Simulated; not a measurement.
Cost and difference from CCSD(T) for the hydroxymethyl radical CH2OH (multiplicity 2, 80 basis functions): one start relaxed (with any descent from a saddle) and its vibrations computed at each level with the program in def2-TZVP; correlated levels with the program's default frozen cores. Costs are ratios of processor time on one shared machine, given to one figure, and levels within a factor of 2 count as equal; they include the program's searches for a lower electronic state, finite-difference vibrations and, for the cheapest levels, a share of start-up time. The cheapest run took about 8 core-seconds; the ratios of the correlated levels grow steeply with the size of the molecule.

End geometry at CCSD(T) (unrestricted):

```xyz
5

C     -0.4383     0.0225     0.1342
O      0.7784    -0.5701    -0.0772
H     -1.2736    -0.6419    -0.0377
H     -0.5325     1.0897    -0.0375
H      1.4658     0.0998     0.0182
```
Charge 0, spin multiplicity 2.

| level | relative cost | geometry steps | largest bond-length difference (Å) | mean absolute wavenumber difference, modes matched by rank (cm⁻¹) |
|---|---|---|---|---|
| HF | 1 | 8 | 0.023 | 120 |
| r2SCAN | 3 | 7 | 0.003 | 21 |
| MP2 | 4 | 8 | 0.005 | 23 |
| CCSD(T) | 80 | 8 | zero by definition | zero by definition |

CCSD(T) costs about 80 times the cheapest level here. Below it, the mean wavenumber difference runs from 21 cm⁻¹ (r2SCAN) to 120 cm⁻¹ (HF).

CCSD(T) is a level with limits of its own, so these are differences from it and not errors.
